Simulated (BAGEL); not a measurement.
**HNO2 (SMILES O=NO): FCI/STO-3G (density fitting with cc-pvqz-jkfit)**

Aim: the vertical singlet–triplet gap of HNO2 at FCI/STO-3G (density fitting with cc-pvqz-jkfit), from 2 runs. 

The results are computed with BAGEL 1.2.2.

## (1) The system as given

The species is HNO2 (4 atoms), meant as a singlet with charge 0. As SMILES, `O=NO`. Geometry: relaxed at PBE0-D4/def2-TZVP.

Bond lengths: O1–N2 1.162 Å, N2–O3 1.397 Å, O3–H4 0.967 Å. Angles: O1–N2–O3 111.2°, N2–O3–H4 102.9°.

## (2) A single-point energy at FCI/STO-3G (density fitting with cc-pvqz-jkfit)

File calc.json:

```json
{ "bagel" : [

{
  "title" : "molecule",
  "basis" : "sto-3g",
  "df_basis" : "cc-pvqz-jkfit",
  "angstrom" : true,
  "geometry" : [
    { "atom" : "O", "xyz" : [    0.413650,    0.047230,    1.437260 ] },
    { "atom" : "N", "xyz" : [    0.320150,   -0.419400,    0.377370 ] },
    { "atom" : "O", "xyz" : [   -0.362650,    0.434660,   -0.492650 ] },
    { "atom" : "H", "xyz" : [   -0.371140,   -0.062490,   -1.321980 ] }
  ]
},
{
  "title" : "hf"
},
{
  "title" : "fci",
  "nstate" : 1,
  "ncore" : 3
}

]}
```

Launch:

```bash
BAGEL_NUM_THREADS=1 BAGEL calc.json > calc.out
```

Log:

```text
* using 1 threads per process

  ===============================================================
  ===============================================================

  *** Geometry ***

  { "atom" : "O", "xyz" : [      0.781685,      0.089252,      2.716028 ] },
  { "atom" : "N", "xyz" : [      0.604996,     -0.792551,      0.713126 ] },
  { "atom" : "O", "xyz" : [     -0.685309,      0.821388,     -0.930974 ] },
  { "atom" : "H", "xyz" : [     -0.701353,     -0.118089,     -2.498180 ] },

  Number of auxiliary basis functions:      369

  Since a DF basis is specified, we compute 2- and 3-index integrals:
    o Being stored without compression. Storage requirement is 0.001 GB

  Number of basis functions:       16
  Number of electrons      :       24

    * METHOD: MOLECULE                             0.08

  *** RHF ***

  === Nuclear Repulsion ===
    70.5538671060

      * DIIS with orbital gradients will be used.

  === RHF iteration (sto-3g) ===
      0       -201.81899189          0.03580658           0.00
      1       -201.87852120          0.02155304           0.00
      2       -201.90247827          0.00324969           0.00
      3       -201.90433350          0.00168884           0.00
      4       -201.90499114          0.00049307           0.00
      5       -201.90505473          0.00011229           0.00
      6       -201.90505726          0.00003069           0.00
      7       -201.90505741          0.00000920           0.00
      8       -201.90505742          0.00000391           0.00
      9       -201.90505742          0.00000109           0.00
     10       -201.90505743          0.00000026           0.00
     11       -201.90505743          0.00000007           0.00
     12       -201.90505743          0.00000002           0.00
     13       -201.90505743          0.00000001           0.00
    * SCF iteration converged.

    * Permanent dipole moment:
           (    0.075564,     0.214815,     0.594920) a.u.

    * METHOD: HF                                   0.07

  ---------------------------
        FCI calculation
  ---------------------------

  Performs exactly the same way as Knowles & Handy 1984 CPL

  o alpha-beta strings
      length:          1430
  o size of the space
      determinant space:  511225
      spin-adapted space: 143143

  o single displacement lists (alpha)
      length:         32175
  o single displacement lists (beta)
      length:         32175

     guess   0:   closed 111111111....        open .............

  === FCI iteration ===

      0  0      -201.90505743     8.49e-04      0.83
      1  0      -202.06443423     4.01e-04      0.81
      2  0      -202.08955867     2.15e-04      0.82
      3  0      -202.09677188     1.01e-04      0.82
      4  0      -202.09842787     5.14e-05      0.83
      5  0      -202.09891876     2.84e-05      0.83
      6  0      -202.09906121     1.77e-05      0.83
      7  0      -202.09910776     9.63e-06      0.84
      8  0      -202.09912245     4.54e-06      0.84
      9  0      -202.09912563     2.34e-06      0.84
     10  0      -202.09912633     1.22e-06      0.83
     11  0      -202.09912652     5.71e-07      0.84
     12  0      -202.09912656     2.84e-07      0.85
     13  0      -202.09912657     1.48e-07      0.85
     14  0      -202.09912658     7.84e-08      0.86
     15  0      -202.09912658     3.92e-08      0.86
     16  0      -202.09912658     1.90e-08      0.85
     17  0      -202.09912658     9.02e-09      0.85
     18  0      -202.09912658     4.41e-09      0.85
     19  0      -202.09912658     1.89e-09      0.85
    ** throwing out 1 trial vectors **
     20  0      -202.09912658     9.00e-10      0.85
    ** throwing out 1 trial vectors **
     21  0      -202.09912658     3.99e-10      0.85
    ** throwing out 1 trial vectors **
     22  0      -202.09912658     1.89e-10      0.85
    ** throwing out 1 trial vectors **
     23  0 *    -202.09912658     9.93e-11      0.78

     * ci vector, state   0, <S^2> = 0.0000
       222222222....     0.9312588101
       22222.2222...    -0.1072668775
       2222222.22...    -0.1041367950
       22222a2b22...    -0.0737744974
       22222b2a22...    -0.0737744974
       22222222..2..    -0.0691172671
       2222222baab..    -0.0610736404
       2222222abba..    -0.0610736404
       2222222b2a...     0.0549045498
       2222222a2b...     0.0549045498
       2222222bbaa..     0.0515010421
       2222222aabb..     0.0515010421

    * METHOD: FCI                                 20.35

  ===============================================================
```

Wall time 21 s (1 thread of Arm Neoverse V1, shared host); peak memory 0.92 GiB.

## (3) The triplet, same level

File fci.json:

```json
{ "bagel" : [

{
  "title" : "molecule",
  "basis" : "sto-3g",
  "df_basis" : "cc-pvqz-jkfit",
  "angstrom" : true,
  "geometry" : [
    { "atom" : "O", "xyz" : [       0.413650,       0.047230,       1.437260 ] },
    { "atom" : "N", "xyz" : [       0.320150,      -0.419400,       0.377370 ] },
    { "atom" : "O", "xyz" : [      -0.362650,       0.434660,      -0.492650 ] },
    { "atom" : "H", "xyz" : [      -0.371140,      -0.062490,      -1.321980 ] }
  ]
},

{
  "title" : "hf"
},

{
  "title" : "fci",
  "nstate" : 1,
  "ncore" : 3,
  "nspin" : 2
}

]}
```

Launch:

```bash
BAGEL_NUM_THREADS=1 BAGEL fci.json > fci.out
```

Log:

```text
* using 1 threads per process

  ===============================================================
  ===============================================================

  *** Geometry ***

  { "atom" : "O", "xyz" : [      0.781685,      0.089252,      2.716028 ] },
  { "atom" : "N", "xyz" : [      0.604996,     -0.792551,      0.713126 ] },
  { "atom" : "O", "xyz" : [     -0.685309,      0.821388,     -0.930974 ] },
  { "atom" : "H", "xyz" : [     -0.701353,     -0.118089,     -2.498180 ] },

  Number of auxiliary basis functions:      369

  Since a DF basis is specified, we compute 2- and 3-index integrals:
    o Being stored without compression. Storage requirement is 0.001 GB

  Number of basis functions:       16
  Number of electrons      :       24

    * METHOD: MOLECULE                             0.08

  *** RHF ***

  === Nuclear Repulsion ===
    70.5538671060

      * DIIS with orbital gradients will be used.

  === RHF iteration (sto-3g) ===
      0       -201.81899189          0.03580658           0.00
      1       -201.87852120          0.02155304           0.00
      2       -201.90247827          0.00324969           0.00
      3       -201.90433350          0.00168884           0.00
      4       -201.90499114          0.00049307           0.00
      5       -201.90505473          0.00011229           0.00
      6       -201.90505726          0.00003069           0.00
      7       -201.90505741          0.00000920           0.00
      8       -201.90505742          0.00000391           0.00
      9       -201.90505742          0.00000109           0.00
     10       -201.90505743          0.00000026           0.00
     11       -201.90505743          0.00000007           0.00
     12       -201.90505743          0.00000002           0.00
     13       -201.90505743          0.00000001           0.00
    * SCF iteration converged.

    * Permanent dipole moment:
           (    0.075564,     0.214815,     0.594920) a.u.

    * METHOD: HF                                   0.07

  ---------------------------
        FCI calculation
  ---------------------------

  Performs exactly the same way as Knowles & Handy 1984 CPL

  o alpha-beta strings
      length:          1573
  o size of the space
      determinant space:  368082
      spin-adapted space: 234234

  o single displacement lists (alpha)
      length:         11440
  o single displacement lists (beta)
      length:         61776

     guess   0:   closed 11111111.....        open ........11...

  === FCI iteration ===

      0  0      -201.83225111     9.43e-04      0.60
      1  0      -201.97534216     4.61e-04      0.59
      2  0      -202.00262690     2.24e-04      0.60
      3  0      -202.00836962     1.06e-04      0.60
      4  0      -202.00978141     5.05e-05      0.60
      5  0      -202.01017388     3.04e-05      0.61
      6  0      -202.01029757     2.12e-05      0.61
      7  0      -202.01034721     1.12e-05      0.61
      8  0      -202.01036096     5.30e-06      0.61
      9  0      -202.01036410     2.46e-06      0.61
     10  0      -202.01036481     1.19e-06      0.61
     11  0      -202.01036496     6.04e-07      0.61
     12  0      -202.01036500     3.11e-07      0.61
     13  0      -202.01036501     1.69e-07      0.62
     14  0      -202.01036502     8.57e-08      0.62
     15  0      -202.01036502     3.81e-08      0.62
     16  0      -202.01036502     1.70e-08      0.63
     17  0      -202.01036502     7.33e-09      0.63
     18  0      -202.01036502     3.37e-09      0.63
     19  0      -202.01036502     1.57e-09      0.63
    ** throwing out 1 trial vectors **
     20  0      -202.01036502     6.87e-10      0.64
    ** throwing out 1 trial vectors **
     21  0      -202.01036502     3.35e-10      0.63
    ** throwing out 1 trial vectors **
     22  0      -202.01036502     1.69e-10      0.63
    ** throwing out 1 trial vectors **
     23  0 *    -202.01036502     8.26e-11      0.58

     * ci vector, state   0, <S^2> = 2.0000
       22222222aa...     0.9295832393
       222222a22a...    -0.1371141744
       2222a2222a...     0.0915957081
       222a22222a...     0.0763801521
       222222aa22...    -0.0728299135
       222a222a22...     0.0711734514
       22222222.aa..     0.0708925755
       222a2a2222...     0.0660808869
       22222aa222...     0.0647917238

    * METHOD: FCI                                 14.88

  ===============================================================
```

Wall time 15 s (1 thread of Arm Neoverse V1, shared host); peak memory 0.68 GiB.

## (4) Outcome

At FCI/STO-3G (density fitting with cc-pvqz-jkfit), 3 core orbitals frozen:

| quantity | value |
| --- | --- |
| singlet: total energy | -202.09913 Eh |
| triplet: total energy | -202.01037 Eh |
| vertical energy of the triplet above the singlet | 2.415 eV |

**Reading.** At this shape the triplet lies 2.42 eV (56 kcal/mol) above the singlet. In a minimal basis such a difference can be off by several eV, whatever the method.
